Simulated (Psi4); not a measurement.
**C2H5NO (Acetaldoxime) at BP86/cc-pVDZ (sweep point 5)**

What is the vertical ionisation energy of C2H5NO (Acetaldoxime) at BP86/cc-pVDZ (sweep point 5)? 

The results are computed with Psi4 1.11.

### Step 1. Starting point

The species is C2H5NO (9 atoms), meant as a singlet with charge 0. SMILES: `C/C=N/O`. The coordinates come from a PBE0-D4/def2-TZVP relaxation. This is one conformer, not always the lowest.

Bond lengths: C1–C2 1.484 Å, C2–N3 1.265 Å, N3–O4 1.386 Å, C1–H5 1.094 Å, C1–H6 1.090 Å, C1–H7 1.094 Å, C2–H8 1.092 Å, O4–H9 0.961 Å. Some angles: C1–C2–N3 120.1°, C2–N3–O4 111.8°, C1–C2–H8 119.8°, N3–C2–H8 120.1°, C2–C1–H5 110.7°, C2–C1–H6 110.4°, C2–C1–H7 110.7°, N3–O4–H9 102.9°, H5–C1–H6 109.0°, H5–C1–H7 107.0°.

### Step 2. The energy at BP86/cc-pVDZ (sweep point 5)

The input, job.inp:

```
memory 1600 MB

molecule system {
  0 1
  C     -0.999280     0.587920     0.688160
  C     -0.158930    -0.219510    -0.230580
  N      1.101880    -0.122630    -0.187900
  O      1.712900    -0.949740    -1.116540
  H     -1.619700    -0.060530     1.313900
  H     -0.373670     1.207730     1.329990
  H     -1.679180     1.232480     0.123170
  H     -0.631750    -0.898110    -0.944170
  H      2.647720    -0.777630    -0.976020
  symmetry c1
}

set basis cc-pVDZ
set puream true
set scf_type pk
set dft_radial_points 99
set dft_spherical_points 590

e, wfn = energy('bp86', return_wfn=True)
print_variables()
```

The run is started by

```bash
psi4 -n 1 job.inp job.out
```

job.out:

```text
[...]
  Running in c1 symmetry.
[...]
  Nuclear repulsion =  118.021263467320495
[...]
  Multiplicity = 1
[...]
  Nalpha       = 16
  Nbeta        = 16
[...]
    Number of basis functions: 81
[...]
   @RKS iter   1:  -208.79754646552732   -1.07079e-01   1.00738e-02 ADIIS/DIIS
[...]
   @RKS iter   9:  -209.14880347066446   -1.96020e-07   8.91781e-07 DIIS
[...]
    Orbital Energies [Eh]
    ---------------------
    Doubly Occupied:
       1A    -18.816158     2A    -14.051023     3A     -9.935618
       4A     -9.915123     5A     -0.997017     6A     -0.789425
       7A     -0.658312     8A     -0.509432     9A     -0.481541
      10A     -0.401256    11A     -0.386585    12A     -0.358814
      13A     -0.341287    14A     -0.337103    15A     -0.225129
      16A     -0.210319
[...]
  @RKS Final Energy:  -209.14880347066446
   => Energetics <=
    Nuclear Repulsion Energy =            118.0212634673204946
    One-Electron Energy =                -517.2936510649586808
    Two-Electron Energy =                 218.3198061753583374
    DFT Exchange-Correlation Energy =     -28.1962220483846302
    Empirical Dispersion Energy =           0.0000000000000000
    VV10 Nonlocal Energy =                  0.0000000000000000
    Total Energy =                       -209.1488034706644612
[...]
 Multipole Moments:
 ------------------------------------------------------------------------------------
     Multipole            Electronic (a.u.)      Nuclear  (a.u.)        Total (a.u.)
 ------------------------------------------------------------------------------------
 L = 1.  Multiply by 2.5417464519 to convert [e a0] to [Debye]
 Dipole X            :          3.6256627           -3.7131397           -0.0874769
 Dipole Y            :         -1.5414890            1.5912147            0.0497257
 Dipole Z            :         -1.8543007            1.9126704            0.0583696
 Magnitude           :                                                    0.1163266
[...]
```

Wall time 20 s (1 thread of Intel Xeon at 2.70GHz, shared host); peak memory 0.85 GiB.

### Step 3. The doublet cation, same level

The input, c2h5no.dat:

```
memory 1600 MB

molecule m {
  1 2
  C     -0.999280     0.587920     0.688160
  C     -0.158930    -0.219510    -0.230580
  N      1.101880    -0.122630    -0.187900
  O      1.712900    -0.949740    -1.116540
  H     -1.619700    -0.060530     1.313900
  H     -0.373670     1.207730     1.329990
  H     -1.679180     1.232480     0.123170
  H     -0.631750    -0.898110    -0.944170
  H      2.647720    -0.777630    -0.976020
  symmetry c1
}

set globals {
  basis                cc-pVDZ
  reference            uks
  puream               true
  scf_type             pk
  dft_radial_points    99
  dft_spherical_points 590
  maxiter              100
}

E, wfn = energy("bp86", return_wfn=True)
```

The run is started by

```bash
psi4 c2h5no.dat c2h5no.out -n 1
```

c2h5no.out:

```text
[...]
  Running in c1 symmetry.
[...]
  Nuclear repulsion =  118.021263467320495
[...]
  Multiplicity = 2
[...]
  Nalpha       = 16
  Nbeta        = 15
[...]
    Number of basis functions: 81
[...]
   @UKS iter   1:  -208.53644629477003    1.54021e-01   8.56900e-03 DIIS/ADIIS
[...]
   @UKS iter  11:  -208.80040656582185   -4.13053e-08   5.06934e-07 DIIS
[...]
   @S^2 Observed:                7.513641974E-01
[...]
    Orbital Energies [Eh]
    ---------------------
    Alpha Occupied:
       1A    -19.158781     2A    -14.357339     3A    -10.243027
       4A    -10.146172     5A     -1.316725     6A     -1.098246
       7A     -0.911013     8A     -0.792776     9A     -0.758915
      10A     -0.689960    11A     -0.682073    12A     -0.617137
      13A     -0.608704    14A     -0.569360    15A     -0.523698
      16A     -0.507585
    Alpha Virtual:
      17A     -0.315908    18A     -0.210320    19A     -0.158102
      20A     -0.109491    21A     -0.101031    22A     -0.075372
      23A     -0.074810    24A     -0.012283    25A      0.033170
[...]
  @UKS Final Energy:  -208.80040656582185
   => Energetics <=
    Nuclear Repulsion Energy =            118.0212634673204946
    One-Electron Energy =                -508.3914366900738742
    Two-Electron Energy =                 209.3940719047358527
    DFT Exchange-Correlation Energy =     -27.8243052478043360
    Empirical Dispersion Energy =           0.0000000000000000
    VV10 Nonlocal Energy =                  0.0000000000000000
    Total Energy =                       -208.8004065658218451
[...]
 Multipole Moments:
 ------------------------------------------------------------------------------------
     Multipole            Electronic (a.u.)      Nuclear  (a.u.)        Total (a.u.)
 ------------------------------------------------------------------------------------
 L = 1.  Multiply by 2.5417464519 to convert [e a0] to [Debye]
 Dipole X            :          3.4907993           -3.7131397           -0.2223404
 Dipole Y            :         -1.6176032            1.5912147           -0.0263885
 Dipole Z            :         -1.9302070            1.9126704           -0.0175367
 Magnitude           :                                                    0.2245866
[...]
```

Run time: 29 s. Hardware: 1 thread of Intel Xeon at 2.70GHz, shared host; peak memory 0.85 GiB.

### Step 4. Results

Level: BP86/cc-pVDZ (sweep point 5).

| quantity | value |
| --- | --- |
| singlet C2H5NO: total energy | -209.14880 Eh |
| singlet C2H5NO: dipole moment | 0.30 D |
| singlet C2H5NO: HOMO energy | -5.72 eV |
| singlet C2H5NO: LUMO energy | -0.62 eV |
| singlet C2H5NO: HOMO–LUMO gap | 5.10 eV |
| doublet cation: total energy | -208.80041 Eh |
| doublet cation: HOMO energy (highest over α and β) | -13.64 eV |
| doublet cation: LUMO energy (lowest over α and β) | -13.19 eV |
| doublet cation: ⟨S²⟩ | 0.751 |
| vertical ionisation energy (to the doublet cation) | 9.480 eV |

**Reading.** The vertical ionisation energy comes to 9.48 eV (219 kcal/mol). The negative HOMO energy of the first species, 5.72 eV, lies 3.76 eV below that difference.
